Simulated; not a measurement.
Calculation: B3LYP-D3(BJ)/def2-TZVP. In this run the bonds changed from the drawn structure [CH2]C[CH2]. No frequencies were computed at this level; a stability line speaks of the orbitals, not of the geometry.

Input:
```yaml
crystal:
  periodic: [false, false, false]
  atoms:
    - { symbol: C, position_ang: [-1.230363, -0.404464, -0.086478] }
    - { symbol: C, position_ang: [-0.164859, 0.687062, -0.051326] }
    - { symbol: C, position_ang: [1.138178, -0.003642, 0.212231] }
    - { symbol: H, position_ang: [-0.765668, -1.201811, -0.721291] }
    - { symbol: H, position_ang: [-1.309397, -0.820563, 0.935313] }
    - { symbol: H, position_ang: [-0.385162, 1.418564, 0.738476] }
    - { symbol: H, position_ang: [-0.217403, 1.201582, -1.020115] }
    - { symbol: H, position_ang: [1.911193, 0.164401, -0.548544] }
    - { symbol: H, position_ang: [1.02348, -1.041129, 0.541734] }
basis:
  gaussian: { orbitals: def2-tzvp }
hamiltonian:
  xc: b3lyp
  dispersion: d3bj
relax:
  max_steps: 150
```

Output:

```
Functional definition: B3LYP
804 factors; their error is unknown
mean field evaluation 1: about -3198.2138 eV, gradient 5.4e1 eV
mean field evaluation 2: about -3187.5885 eV, gradient 7.7e1 eV
mean field evaluation 4: about -3205.5402 eV, gradient 6.2e0 eV
mean field evaluation 8: about -3205.6337 eV, gradient 2.0e-1 eV
mean field evaluation 16: about -3205.6098 eV, gradient 5.8e-4 eV
mean field -3205.60981287 eV, -117.8039877826 hartree, gradient 1.2e-5 eV, S^2 0.000000; 0 other end points of the search recorded, 0 dependent functions left out
reference -3205.61005927 eV, -117.8039968375 hartree; 12, 12 occupied and 117, 117 virtual orbitals, 804 factors
relax step   1: F+E_penalty+E_count = -3205.84332968 eV  Δ(F+E_penalty+E_count) = +0.000e0 eV  max|allowed force component| = 3.740e0 eV/Å  Δτ_max = 0.0000 Å  (29 SCF iters, accepted)
these checks for a lower state are left out or cut short: starts, cluster_reference, orbital_swaps, neighbouring_geometries, increment
804 factors; their error is unknown
mean field -3206.51938549 eV, -117.8374139597 hartree, gradient 2.1e-5 eV, S^2 0.000000; 0 other end points of the search recorded, 0 dependent functions left out
reference -3206.51962251 eV, -117.8374226703 hartree; 12, 12 occupied and 117, 117 virtual orbitals, 804 factors
relax step   2: F+E_penalty+E_count = -3206.75083883 eV  Δ(F+E_penalty+E_count) = -9.075e-1 eV  max|allowed force component| = 2.103e0 eV/Å  Δτ_max = 0.1948 Å  (36 SCF iters, accepted)
these checks for a lower state are left out or cut short: starts, cluster_reference, orbital_swaps, neighbouring_geometries, increment
804 factors; their error is unknown
mean field evaluation 32: about -3207.1479 eV, gradient 2.8e-4 eV
mean field -3207.14790231 eV, -117.8605115268 hartree, gradient 2.0e-5 eV, S^2 0.000000; 0 other end points of the search recorded, 0 dependent functions left out
reference -3207.14813762 eV, -117.8605201745 hartree; 12, 12 occupied and 117, 117 virtual orbitals, 804 factors
relax step   3: F+E_penalty+E_count = -3207.37600875 eV  Δ(F+E_penalty+E_count) = -6.252e-1 eV  max|allowed force component| = 2.598e0 eV/Å  Δτ_max = 0.1958 Å  (36 SCF iters, accepted)
these checks for a lower state are left out or cut short: starts, cluster_reference, orbital_swaps, neighbouring_geometries, increment
804 factors; their error is unknown
mean field -3207.95713921 eV, -117.8902504346 hartree, gradient 2.1e-5 eV, S^2 0.000000; 0 other end points of the search recorded, 0 dependent functions left out
reference -3207.95737200 eV, -117.8902589893 hartree; 12, 12 occupied and 117, 117 virtual orbitals, 804 factors
relax step   4: F+E_penalty+E_count = -3208.17003424 eV  Δ(F+E_penalty+E_count) = -7.940e-1 eV  max|allowed force component| = 2.517e0 eV/Å  Δτ_max = 0.1951 Å  (35 SCF iters, accepted)
these checks for a lower state are left out or cut short: starts, cluster_reference, orbital_swaps, neighbouring_geometries, increment
804 factors; their error is unknown
mean field -3208.94189955 eV, -117.9264397093 hartree, gradient 7.4e-6 eV, S^2 0.000000; 0 other end points of the search recorded, 0 dependent functions left out
reference -3208.94213290 eV, -117.9264482850 hartree; 12, 12 occupied and 117, 117 virtual orbitals, 804 factors
relax step   5: F+E_penalty+E_count = -3209.15350354 eV  Δ(F+E_penalty+E_count) = -9.835e-1 eV  max|allowed force component| = 2.657e0 eV/Å  Δτ_max = 0.1949 Å  (34 SCF iters, accepted)
these checks for a lower state are left out or cut short: starts, cluster_reference, orbital_swaps, neighbouring_geometries, increment
804 factors; their error is unknown
mean field -3209.39207795 eV, -117.9429834607 hartree, gradient 9.0e-6 eV, S^2 0.000000; 0 other end points of the search recorded, 0 dependent functions left out
reference -3209.39230470 eV, -117.9429917936 hartree; 12, 12 occupied and 117, 117 virtual orbitals, 804 factors
relax step   6: F+E_penalty+E_count = -3209.60421875 eV  Δ(F+E_penalty+E_count) = -4.507e-1 eV  max|allowed force component| = 3.327e-1 eV/Å  Δτ_max = 0.2000 Å  (27 SCF iters, accepted)
these checks for a lower state are left out or cut short: starts, cluster_reference, orbital_swaps, neighbouring_geometries, increment
804 factors; their error is unknown
mean field evaluation 64: about -3209.4037 eV, gradient 6.3e-6 eV
mean field -3209.40372841 eV, -117.9434116071 hartree, gradient 6.4e-6 eV, S^2 0.000000; 0 other end points of the search recorded, 0 dependent functions left out
reference -3209.40395436 eV, -117.9434199107 hartree; 12, 12 occupied and 117, 117 virtual orbitals, 804 factors
relax step   7: F+E_penalty+E_count = -3209.61593040 eV  Δ(F+E_penalty+E_count) = -1.171e-2 eV  max|allowed force component| = 6.471e-2 eV/Å  Δτ_max = 0.0328 Å  (29 SCF iters, accepted)
these checks for a lower state are left out or cut short: starts, cluster_reference, orbital_swaps, neighbouring_geometries, increment
804 factors; their error is unknown
mean field -3209.40481458 eV, -117.9434515232 hartree, gradient 6.2e-6 eV, S^2 0.000000; 0 other end points of the search recorded, 0 dependent functions left out
reference -3209.40504057 eV, -117.9434598279 hartree; 12, 12 occupied and 117, 117 virtual orbitals, 804 factors
relax step   8: F+E_penalty+E_count = -3209.61701838 eV  Δ(F+E_penalty+E_count) = -1.088e-3 eV  max|allowed force component| = 2.009e-3 eV/Å  Δτ_max = 0.0176 Å  (29 SCF iters, accepted)
804 factors; their error is unknown
mean field -3209.40481458 eV, -117.9434515232 hartree, gradient 6.2e-6 eV, S^2 0.000000; 1 other end points of the search recorded, 0 dependent functions left out
reference -3209.40504057 eV, -117.9434598279 hartree; 12, 12 occupied and 117, 117 virtual orbitals, 804 factors
Total energy: -3209.61724436 eV, -117.9512581737 hartree
Atom 0 at    -0.629093    -0.590622    -0.093024 Å, force    -0.000243    -0.001956     0.001158 eV/Å
Atom 1 at    -0.192726     0.846148    -0.020452 Å, force     0.001376    -0.001489     0.000126 eV/Å
Atom 2 at     0.821782    -0.255277     0.113360 Å, force     0.000024    -0.000396     0.000910 eV/Å
Atom 3 at    -0.928610    -0.983438    -1.055243 Å, force    -0.000318     0.000308    -0.000230 eV/Å
Atom 4 at    -1.180616    -0.997261     0.743851 Å, force    -0.001304    -0.000735    -0.000884 eV/Å
Atom 5 at    -0.449577     1.411623     0.865048 Å, force     0.000211     0.000592     0.000616 eV/Å
Atom 6 at    -0.196683     1.425335    -0.933854 Å, force     0.000052     0.002009    -0.001132 eV/Å
Atom 7 at     1.504285    -0.420848    -0.709220 Å, force    -0.000276    -0.000019    -0.001109 eV/Å
Atom 8 at     1.251237    -0.435662     1.089533 Å, force     0.000477     0.001687     0.000545 eV/Å
Dipole moment:    -0.000030    -0.000056    -0.000002 e Å
```

Cost: roughly 20 core-seconds.
